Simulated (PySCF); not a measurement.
An unknown is described by computed data only.

Formula: C5H12O.

| Quantity | Value |
| --- | --- |
| NMR, other nuclei | isotropic shieldings of nuclei other than C and H, by class: 279 (1 O) ppm [GIAO PBE0/pcSseg-1] |
| UV, first state | lowest singlet excitation: 7.17 eV (173 nm, f = 0.029) [TDDFT CAM-B3LYP/def2-SVPD] |
| Rotational structure | rotational constants A, B, C: 15.855, 1.277, 1.228 GHz [PBE0-D3(BJ)/def2-SVP] |
| Triplet | lowest triplet excitation (Tamm–Dancoff): 6.98 eV [TDA CAM-B3LYP/def2-SVPD] |
| Couplings | largest of the computed one-bond spin–spin couplings (means over like bonds): 13C–1H +141.3 (×2), 13C–1H +140.5 (×2), 13C–1H +133.1 (×3), 13C–1H +132.9 (×2), 13C–1H +131.7 (×3), 13C–13C +42.5, 13C–13C +41.6, 13C–13C +37.2 Hz [B3LYP/pcJ-1, spin–dipole term left out] |
| Polarisability | 69.7 au [CAM-B3LYP/def2-SVPD] |
| Dipole | 1.04 D [CAM-B3LYP/def2-SVPD] |
| 13C NMR | chemical shifts (computed TMS as zero) by class: 75.8 (1 C), 68.3 (1 C), 26.3 (1 C), 17.5 (1 C), 11.3 (1 C) ppm [GIAO PBE0/pcSseg-1] |

Gas-phase values; electronic properties from PySCF, density fitting. Levels stand in brackets. Geometry: PBE0-D3(BJ)/def2-SVP, one conformer, isolated molecule. Each NMR value is the plain mean over a class of atoms that symmetry, rotation or inversion makes alike.

Task: Propose a structure and show how it fits.

Result: Numbering: `[CH3:1][CH2:2][CH2:3][O:4][CH2:5][CH3:6]`. Its formula, C5H12O, gives 0 degrees of unsaturation, so no ring and no π bond. 5 carbons fall into 5 classes; from least to most shielded: sp3 carbon bound to oxygen [C3] (75.8 ppm), sp3 carbon bound to oxygen [C5] (68.3 ppm), chain CH2 carbon [C2] (26.3 ppm), methyl carbon [C6] (17.5 ppm), methyl carbon [C1] (11.3 ppm). The other shieldings belong to: 279 ppm, ether oxygen [O4]. The couplings run between: +141.3 Hz, sp3 carbon bound to oxygen [C5] and its hydrogen (with 1 like pair); +140.5 Hz, sp3 carbon bound to oxygen [C3] and its hydrogen (with 1 like pair); +133.1 Hz, methyl carbon [C6] and its hydrogen (with 2 like pairs); +132.9 Hz, chain CH2 carbon [C2] and its hydrogen (with 1 like pair); +131.7 Hz, methyl carbon [C1] and its hydrogen (with 2 like pairs); +42.5 Hz, sp3 carbon bound to oxygen [C5] and methyl carbon [C6]; +41.6 Hz, chain CH2 carbon [C2] and sp3 carbon bound to oxygen [C3]; +37.2 Hz, methyl carbon [C1] and chain CH2 carbon [C2]. The optimised geometry has point group Cs and is an asymmetric top. Structure: ethyl propyl ether (`CCCOCC`). Computed isomers that give other values at the same levels: `CCC(C)(C)O` (rotational constant A: 4.566 GHz; this holds for the one conformer computed); `COCC(C)C` (rotational constant A: 7.062 GHz; this holds for the one conformer computed); `CCCCOC` (rotational constant A: 16.619 GHz; this holds for the one conformer computed). The assignments are read from this structure; whether some other isomer fits the data as well wasn't checked.

Shape of the structure used: `[CH3:1][CH2:2][CH2:3][O:4][CH2:5][CH3:6]`: C1–C2–C3–O4 180°, C2–C3–O4–C5 180°, C3–O4–C5–C6 -179°.

Wall-clock times with 18 atoms in the input: PBE0/pcSseg-1 NMR shielding, 28 s; B3LYP/pcJ-1 indirect spin-spin coupling, 89 s; PBE0-D3(BJ)/def2-SVP geometry optimisation (4 runs), 34 s to 2 min each; TDDFT CAM-B3LYP/def2-SVPD, 2.1 min. They ran on one thread of Arm Neoverse N1 or Arm Neoverse V2 (where recorded). Each time covers all that its run computed. Some hosts were shared with other jobs, which can slow a run.
